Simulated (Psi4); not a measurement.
**DSD-PBEP86/6-311+G(d,p) (density fitting for correlation) run of H2S3**

What is the vertical electron affinity of H2S3 at DSD-PBEP86/6-311+G** (density fitting for correlation)? 

The results are computed with Psi4 1.11.

1 further run of the same task is left out (set aside as unsound or not needed).

## (1) Starting point

The species is H2S3 (5 atoms), meant as a singlet with charge 0. Geometry: relaxed at GFN2-xTB.

Bond lengths: S1–S2 2.051 Å, S2–S3 2.051 Å, S1–H4 1.338 Å, S3–H5 1.339 Å. Angles: S1–S2–S3 108.2°, S2–S1–H4 98.2°, S2–S3–H5 98.2°.

## (2) The energy at DSD-PBEP86/6-311+G(d,p) (density fitting for correlation)

Contents of job.py:

```python
import psi4

psi4.set_memory(1600000000)
psi4.set_num_threads(1)
psi4.set_output_file('run.log', False)

geom = psi4.geometry("""
0 1
S
S 1 2.050557
S 2 2.050696 1 108.15041
H 1 1.338139 2 98.20327 3 89.50641
H 3 1.338817 2 98.22719 1 89.85534
symmetry c1
""")

psi4.set_options({
    'basis': '6-311+G**',
    'reference': 'rks',
    'puream': True,
    'e_convergence': 1e-09,
    'd_convergence': 1e-08,
    'scf_type': 'pk',
    'dft_radial_points': 99,
    'dft_spherical_points': 590,
    'num_frozen_docc': 15,
})

e = psi4.energy('DSD-PBEP86', molecule=geom)
print('E =', round(e, 9))
for k, v in sorted(psi4.core.scalar_variables().items()):
    print(f'{k:45s} {v:18.10f}')
```

Started as:

```
$ python job.py
```

run.log:

```text
[...]
  Running in c1 symmetry.
[...]
  Nuclear repulsion =  196.741878877336632
[...]
  Multiplicity = 1
[...]
  Nalpha       = 25
  Nbeta        = 25
[...]
    Number of basis functions: 102
[...]
   @RKS iter   1: -1194.55904992141791   -1.61821e-01   4.12866e-03 DIIS/ADIIS
[...]
   @RKS iter  11: -1194.60207066250700   -6.59384e-12   4.94794e-09 DIIS
[...]
    Orbital Energies [Eh]
    ---------------------
    Doubly Occupied:
       1A    -90.930121     2A    -90.909743     3A    -90.909703
       4A     -8.663673     5A     -8.645556     6A     -8.645518
       7A     -6.440486     8A     -6.437698     9A     -6.433379
      10A     -6.422314    11A     -6.422290    12A     -6.419745
      13A     -6.419722    14A     -6.416164    15A     -6.416140
      16A     -1.021845    17A     -0.919811    18A     -0.778630
      19A     -0.574491    20A     -0.518334    21A     -0.487581
      22A     -0.460834    23A     -0.355660    24A     -0.355186
      25A     -0.347452
[...]
  @RKS Final Energy: -1194.60207066250700
   => Energetics <=
    Nuclear Repulsion Energy =            196.7418788773366316
    One-Electron Energy =               -2042.3344398516035199
    Two-Electron Energy =                 673.0597217287507874
    DFT Exchange-Correlation Energy =     -22.0692314169907498
    Empirical Dispersion Energy =           0.0000000000000000
    VV10 Nonlocal Energy =                  0.0000000000000000
    Total Energy =                      -1194.6020706625070034
[...]
 Multipole Moments:
 ------------------------------------------------------------------------------------
     Multipole            Electronic (a.u.)      Nuclear  (a.u.)        Total (a.u.)
 ------------------------------------------------------------------------------------
 L = 1.  Multiply by 2.5417464519 to convert [e a0] to [Debye]
 Dipole X            :         -0.0001785            0.0005835            0.0004051
 Dipole Y            :          0.5802503           -0.7743014           -0.1940511
 Dipole Z            :          0.4159796           -0.5550129           -0.1390333
 Magnitude           :                                                    0.2387180
[...]
```

On the terminal:

```text
E = -1194.81293021
CURRENT ENERGY                                  -1194.8129302104
CURRENT REFERENCE ENERGY                        -1194.6020706625
DD SOLVATION ENERGY                                 0.0000000000
DFT FUNCTIONAL TOTAL ENERGY                     -1194.6020706625
DFT TOTAL ENERGY                                -1194.8129302104
DFT VV10 ENERGY                                     0.0000000000
DFT XC ENERGY                                     -22.0692314170
DOUBLE-HYBRID CORRECTION ENERGY                    -0.2108595478
DSD-PBEP86 DOUBLE-HYBRID CORRECTION ENERGY         -0.2108595478
DSD-PBEP86 TOTAL ENERGY                         -1194.8129302104
GRID ELECTRONS ALPHA                               24.9999999974
GRID ELECTRONS BETA                                24.9999999974
GRID ELECTRONS TOTAL                               49.9999999948
NUCLEAR REPULSION ENERGY                          196.7418788773
ONE-ELECTRON ENERGY                             -2042.3344398516
PCM POLARIZATION ENERGY                             0.0000000000
PE ENERGY                                           0.0000000000
SCF ITERATION ENERGY                            -1194.6020706625
SCF ITERATIONS                                     11.0000000000
SCF TOTAL ENERGY                                -1194.6020706625
TWO-ELECTRON ENERGY                               673.0597217288
XC GRID RADIAL POINTS                              99.0000000000
XC GRID SPHERICAL POINTS                          590.0000000000
XC GRID TOTAL POINTS                           281781.0000000000
```

Wall time 16 s (1 thread of Intel Xeon Platinum 8259CL at 2.50GHz (Skylake/Cascade Lake), shared host); peak memory 0.71 GiB.

## (3) The doublet anion at the same level

Contents of calc.py:

```python
import psi4

psi4.set_memory(1600000000)
psi4.set_num_threads(1)
psi4.core.set_output_file('output.dat', False)

m = psi4.geometry("""
-1 2
S      1.17890564     0.26165148     2.92142210
S      0.33586102     1.80117356    -0.53324292
S     -1.30513935    -0.95066452    -2.71317428
H      3.50536637    -0.57260591     2.38662961
H     -3.71499369    -0.53955460    -2.06165341
units bohr
symmetry c1
no_reorient
no_com
""")

psi4.set_options({
    'reference': 'uks',
    'puream': True,
    'e_convergence': 1e-09,
    'd_convergence': 1e-08,
    'scf_type': 'pk',
    'dft_radial_points': 99,
    'dft_spherical_points': 590,
    'num_frozen_docc': 15,
    'maxiter': 200,
})

e_tot = psi4.energy("dsd-pbep86/6-311+G**")
print('E =', round(e_tot, 9))
```

Started as:

```
$ python calc.py
```

output.dat:

```text
[...]
  Running in c1 symmetry.
[...]
  Nuclear repulsion =  196.741845758846210
[...]
  Multiplicity = 2
[...]
  Nalpha       = 26
  Nbeta        = 25
[...]
    Number of basis functions: 102
[...]
   @UKS iter   1: -1194.47420827245855   -7.69801e-02   5.09701e-03 ADIIS/DIIS
[...]
   @UKS iter  16: -1194.57546673487423   -3.09228e-11   8.43557e-09 DIIS
[...]
   @S^2 Observed:                7.619091078E-01
[...]
    Orbital Energies [Eh]
    ---------------------
    Alpha Occupied:
       1A    -90.703387     2A    -90.703383     3A    -90.701390
       4A     -8.440103     5A     -8.440082     6A     -8.439938
       7A     -6.218011     8A     -6.217993     9A     -6.214765
      10A     -6.214561    11A     -6.214345    12A     -6.214324
      13A     -6.210600    14A     -6.210581    15A     -6.207734
      16A     -0.825041    17A     -0.726591    18A     -0.590654
      19A     -0.380283    20A     -0.327486    21A     -0.295252
      22A     -0.276360    23A     -0.165528    24A     -0.163484
      25A     -0.156315    26A      0.034314
    Alpha Virtual:
[...]
  @UKS Final Energy: -1194.57546673487423
   => Energetics <=
    Nuclear Repulsion Energy =            196.7418457588462104
    One-Electron Energy =               -2052.6496717613454166
    Two-Electron Energy =                 683.4738848316142139
    DFT Exchange-Correlation Energy =     -22.1415255639891981
    Empirical Dispersion Energy =           0.0000000000000000
    VV10 Nonlocal Energy =                  0.0000000000000000
    Total Energy =                      -1194.5754667348742259
[...]
 Multipole Moments:
 ------------------------------------------------------------------------------------
     Multipole            Electronic (a.u.)      Nuclear  (a.u.)        Total (a.u.)
 ------------------------------------------------------------------------------------
 L = 1.  Multiply by 2.5417464519 to convert [e a0] to [Debye]
 Dipole X            :         -3.2284222            3.1444096           -0.0840126
 Dipole Y            :        -17.1305594           16.6824078           -0.4481516
 Dipole Z            :          5.0074200           -4.8749454            0.1324746
 Magnitude           :                                                    0.4748131
[...]
```

On the terminal:

```text
E = -1194.796997449
```

Wall time 25 s (1 thread of Intel Xeon Platinum 8259CL at 2.50GHz (Skylake/Cascade Lake), shared host); peak memory 0.72 GiB.

## (4) Results

Level: DSD-PBEP86/6-311+G** (density fitting for correlation), 15 core orbitals frozen.

| quantity | value |
| --- | --- |
| singlet H2S3: total energy | -1194.81293 Eh |
| singlet H2S3: HOMO energy (SCF part's orbitals) | -9.45 eV |
| singlet H2S3: LUMO energy (SCF part's orbitals) | 0.50 eV |
| singlet H2S3: HOMO–LUMO gap (SCF part's orbitals) | 9.96 eV |
| doublet anion: total energy | -1194.79700 Eh |
| doublet anion: HOMO energy (SCF part's orbitals) (highest over α and β) | 0.93 eV |
| doublet anion: LUMO energy (SCF part's orbitals) (lowest over α and β) | 4.41 eV |
| doublet anion: ⟨S²⟩ | 0.762 |
| vertical electron affinity (to the doublet anion) | -0.434 eV |

In words: The anion lies 0.43 eV (41.8 kJ/mol) above the neutral: the electron isn't bound at this level, and such a value depends on the basis. The HOMO (doublet anion) lies at positive energy, 0.93 eV; only total energies tell whether the electron is bound.
